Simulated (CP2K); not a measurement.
**C2H4FN (SMILES C=C(N)F) at 3 levels**

We compute a comparison of 3 runs (GFN2-xTB, GFN0-xTB, GFN1-xTB) of C2H4FN. 

Program for the calculation: CP2K 2026.2.

### Step 1. Starting point

The species is C2H4FN (8 atoms), meant as a singlet with charge 0. SMILES: `C=C(N)F`. Geometry: relaxed at GFN2-xTB. This is one conformer, not always the lowest.

Bond lengths: C1–C2 1.324 Å, C2–N3 1.375 Å, C2–F4 1.353 Å, C1–H5 1.071 Å, C1–H6 1.072 Å, N3–H7 1.008 Å, N3–H8 1.006 Å. Angles: C1–C2–N3 128.7°, C1–C2–F4 120.1°, N3–C2–F4 111.1°, C2–C1–H5 120.7°, C2–C1–H6 120.9°, C2–N3–H7 115.0°, C2–N3–H8 115.6°, H5–C1–H6 118.4°, H7–N3–H8 114.8°.

### Step 2. Energy and forces at GFN2-xTB (run 1)

The input, molecule.xyz:

```xyz
8

C     -0.118650     1.127220    -0.441110
C     -0.341910    -0.133730    -0.103640
N      0.381460    -0.937490     0.744910
F     -1.440010    -0.775320    -0.565610
H     -0.810460     1.656830    -1.064510
H      0.746620     1.648310    -0.081650
H      0.247870    -1.928010     0.610610
H      1.335090    -0.657800     0.901000
```

The input, cp2k_ase.py:

```python
import numpy as np
from ase.io import read
from ase.calculators.cp2k import CP2K

atoms = read("molecule.xyz")
atoms.set_cell([14.8, 15.6, 14.0])
atoms.center()
inp = """
&FORCE_EVAL
  METHOD QS
  &DFT
    CHARGE 0
    MULTIPLICITY 1
    ! Quickstep
    &QS
      METHOD XTB
      EPS_DEFAULT 1.0E-10
      &XTB
        GFN_TYPE TBLITE
        &TBLITE
          METHOD GFN2
        &END TBLITE
        CHECK_ATOMIC_CHARGES F
      &END XTB
    &END QS
    &POISSON
      PERIODIC NONE
      POISSON_SOLVER ANALYTIC
    &END POISSON
    ! self-consistent field
    &SCF
      SCF_GUESS ATOMIC
      EPS_SCF 1.0E-06
      MAX_SCF 150
      ADDED_MOS 8
      &DIAGONALIZATION
        ALGORITHM STANDARD
      &END DIAGONALIZATION
      &MIXING
        METHOD DIRECT_P_MIXING
        ALPHA 0.4
      &END MIXING
      &SMEAR ON
        METHOD FERMI_DIRAC
        ELECTRONIC_TEMPERATURE [K] 300
      &END SMEAR
    &END SCF
    ! extra output
    &PRINT
      &MOMENTS
        PERIODIC F
        REFERENCE COM
        MAX_MOMENT 1
      &END MOMENTS
      &MO ON
        ENERGIES T
        OCCUPATION_NUMBERS T
        NDIGITS 6
        &EACH
          QS_SCF 0
        &END EACH
        ADD_LAST NUMERIC
      &END MO
      &HIRSHFELD OFF
      &END HIRSHFELD
    &END PRINT
  &END DFT
  &SUBSYS
  &END SUBSYS
&END FORCE_EVAL
"""
cp2k = CP2K(command="cp2k.psmp -s", label="mol", inp=inp, basis_set=None, basis_set_file=None, potential_file=None, pseudo_potential=None, xc=None, cutoff=None, max_scf=None, charge=None, uks=False,
            force_eval_method=None, print_level="LOW", poisson_solver=None, stress_tensor=False)
atoms.calc = cp2k
print("E / eV:", round(atoms.get_potential_energy(), 6))
forces = atoms.get_forces()
print(np.array2string(forces, precision=5, suppress_small=True))
print("largest force / (eV/A): %.4f" % np.linalg.norm(forces, axis=1).max())
```

Launch:

```console
$ OMP_NUM_THREADS=1 python cp2k_ase.py
```

The program printed:

```text
E / eV: -379.368038
[[ 0.01247 -0.00084  0.01347]
 [-0.00287  0.01464 -0.0075 ]
 [ 0.01613 -0.02127  0.0056 ]
 [-0.01033 -0.00207 -0.00825]
 [-0.00584  0.00168 -0.00439]
 [-0.00615 -0.00519 -0.00461]
 [-0.00367  0.00711  0.00489]
 [ 0.00027  0.00594  0.00079]]
largest force / (eV/A): 0.0273
```

mol.out:

```text
CP2K| version string:                                       CP2K version 2026.2
 CP2K| Input file name                                                   mol.inp

[... 25 lines left out ...]
 *** WARNING in qs_kind_types.F:2330 :: Information provided in the input ***
[... 78 lines left out ...]
  Repulsive potential energy:                                   0.15778306942515
[... 4 lines left out ...]
  Electronic entropic energy:                                  -0.00000000000000
[... 5 lines left out ...]
 TB_DIPOLE| Dipole type                                             non-periodic
[... 3 lines left out ...]
 TB_DIPOLE| Derivative [a.u.]       0.00000000       0.00000000       0.00000000
[... 39 lines left out ...]
 -------------------------------------------------------------------------------
```

Wall time 0.82 s (1 thread of Arm Neoverse V1, shared host).

### Step 3. A single-point energy at GFN0-xTB (run 2)

The input, calc.inp:

```
&FORCE_EVAL
  METHOD Quickstep
  &DFT
    &QS
      METHOD XTB
      EPS_DEFAULT 1.0E-10
      &XTB
        GFN_TYPE 0
        CHECK_ATOMIC_CHARGES F
      &END XTB
    &END QS
    &POISSON
      PERIODIC NONE
      POISSON_SOLVER ANALYTIC
    &END POISSON
    &SCF
      SCF_GUESS ATOMIC
      EPS_SCF 1.0E-07
      MAX_SCF 150
      ADDED_MOS 4
      &DIAGONALIZATION
        ALGORITHM STANDARD
      &END DIAGONALIZATION
      &MIXING
        METHOD DIRECT_P_MIXING
        ALPHA 0.4
      &END MIXING
      &SMEAR ON
        METHOD FERMI_DIRAC
        ELECTRONIC_TEMPERATURE [K] 300
      &END SMEAR
    &END SCF
    &PRINT
      &MOMENTS
        PERIODIC F
        REFERENCE COM
        MAX_MOMENT 1
      &END MOMENTS
      &MO ON
        ENERGIES T
        OCCUPATION_NUMBERS T
        NDIGITS 6
        &EACH
          QS_SCF 0
        &END EACH
        ADD_LAST NUMERIC
      &END MO
      &HIRSHFELD OFF
      &END HIRSHFELD
    &END PRINT
  &END DFT
  &SUBSYS
    &CELL
      ABC 10.8 11.6 10
      PERIODIC NONE
    &END CELL
    &COORD
      C     -0.118650     1.127220    -0.441110
      C     -0.341910    -0.133730    -0.103640
      N      0.381460    -0.937490     0.744910
      F     -1.440010    -0.775320    -0.565610
      H     -0.810460     1.656830    -1.064510
      H      0.746620     1.648310    -0.081650
      H      0.247870    -1.928010     0.610610
      H      1.335090    -0.657800     0.901000
    &END COORD
    &TOPOLOGY
      &CENTER_COORDINATES
      &END CENTER_COORDINATES
    &END TOPOLOGY
  &END SUBSYS
&END FORCE_EVAL
&GLOBAL
  PROJECT calc
  RUN_TYPE ENERGY
  PRINT_LEVEL MEDIUM
&END GLOBAL
```

Launch:

```console
$ OMP_NUM_THREADS=1 cp2k.psmp -i calc.inp > calc.out 2>&1
```

The program printed:

```text
CP2K| version string:                                       CP2K version 2026.2
[...]
 GLOBAL| Method name                                                        CP2K
[...]
 GLOBAL| Run type                                                         ENERGY
[...]
                             - Atoms:                                          8
[...]
                             - Spherical basis functions:                     24
[...]
 Number of electrons:                                                         24
[...]
  Fermi energy:                                                -0.25350637093448
[...]
 TB_DIPOLE| Moment [Debye]          1.58282468      -1.31883460       0.97333486
 TB_DIPOLE| Derivative [a.u.]       0.00000000       0.00000000       0.00000000
[...]
 ENERGY| Total FORCE_EVAL ( QS ) energy [hartree]            -13.218586322786377
[...]
```

Wall time 0.24 s (1 thread of Arm Neoverse V1, shared host).

### Step 4. A single-point energy at GFN1-xTB (run 3)

molecule.xyz is that of step 2.

The input, run.inp:

```
&GLOBAL
    PROJECT run
    RUN_TYPE ENERGY
    PRINT_LEVEL MEDIUM
&END GLOBAL

&FORCE_EVAL
    METHOD Quickstep
    &DFT
        CHARGE 0
        MULTIPLICITY 1
        &QS
            METHOD XTB
            EPS_DEFAULT 1.0E-10
            &XTB
                GFN_TYPE TBLITE
                &TBLITE
                    METHOD GFN1
                &END TBLITE
                CHECK_ATOMIC_CHARGES F
            &END XTB
        &END QS
        &POISSON
            PERIODIC NONE
            POISSON_SOLVER ANALYTIC
        &END POISSON
        &SCF
            SCF_GUESS ATOMIC
            EPS_SCF 1.0E-07
            MAX_SCF 150
            ADDED_MOS 8
            &DIAGONALIZATION
                ALGORITHM STANDARD
            &END DIAGONALIZATION
            &MIXING
                METHOD DIRECT_P_MIXING
                ALPHA 0.4
            &END MIXING
            &SMEAR ON
                METHOD FERMI_DIRAC
                ELECTRONIC_TEMPERATURE [K] 300
            &END SMEAR
        &END SCF
        &PRINT
            &MOMENTS
                PERIODIC F
                REFERENCE COM
                MAX_MOMENT 1
            &END MOMENTS
            &MO ON
                ENERGIES T
                OCCUPATION_NUMBERS T
                NDIGITS 6
                &EACH
                    QS_SCF 0
                &END EACH
                ADD_LAST NUMERIC
            &END MO
            &HIRSHFELD OFF
            &END HIRSHFELD
        &END PRINT
    &END DFT
    ! structure
    &SUBSYS
        &CELL
            ABC [angstrom] 14.8 15.6 14
            PERIODIC NONE
        &END CELL
        &TOPOLOGY
            COORD_FILE_NAME molecule.xyz
            COORD_FILE_FORMAT XYZ
            &CENTER_COORDINATES
            &END CENTER_COORDINATES
        &END TOPOLOGY
    &END SUBSYS
&END FORCE_EVAL
```

Launch:

```console
$ OMP_NUM_THREADS=1 cp2k.psmp -i run.inp -o run.out
```

The program printed:

```text
CP2K| version string:                                       CP2K version 2026.2
[...]
 GLOBAL| Method name                                                        CP2K
[...]
 GLOBAL| Run type                                                         ENERGY
[...]
                             - Atoms:                                          8
[...]
                             - Spherical basis functions:                     24
[...]
 Number of electrons:                                                         24
[...]
  *** SCF run converged in    13 steps ***
[...]
  Fermi energy:                                                -0.24946162560111
[...]
 TB_DIPOLE| Moment [Debye]          2.18466240      -0.44910618       0.73803451
 TB_DIPOLE| Derivative [a.u.]       0.00000000       0.00000000       0.00000000
[...]
 ENERGY| Total FORCE_EVAL ( QS ) energy [hartree]            -14.712351639322730
[...]
```

It took 0.26 s on 1 thread of Arm Neoverse V1, shared host.

### Step 5. The series

| run | level | task | SCF convergence threshold | cell | energy (Eh) | dipole moment (D) | HOMO energy (eV) | LUMO energy (eV) | wall time |
| --- | --- | --- | --- | --- | --- | --- | --- | --- | --- |
| 1 | GFN2-xTB | gradient | 1e-06 | (14.8, 15.6, 14) | -13.941519 | 2.26 | -10.14 | -5.11 | 0.82 s |
| 2 | GFN0-xTB | energy | 1e-07 | (10.8, 11.6, 10) | -13.218586 | 2.28 | -10.98 | -6.00 | 0.24 s |
| 3 | GFN1-xTB | energy | 1e-07 | (14.8, 15.6, 14) | -14.712352 | 2.35 | -10.98 | -5.89 | 0.26 s |

### Step 6. Summary of results

| quantity | value |
| --- | --- |
| run 3: total energy | -14.71235 Eh |
| run 3: dipole moment (from atomic charges alone) | 2.35 D |
| run 3: HOMO energy | -10.98 eV |
| run 3: LUMO energy | -5.89 eV |
| run 3: HOMO–LUMO gap | 5.08 eV |

**Reading.** The dipole moment runs from 2.26 D (GFN2-xTB) to 2.35 D (GFN1-xTB). The HOMO–LUMO gap runs from 4.98 eV (GFN0-xTB) to 5.08 eV (GFN1-xTB). All runs together took 1.3 s, the longest 0.82 s.
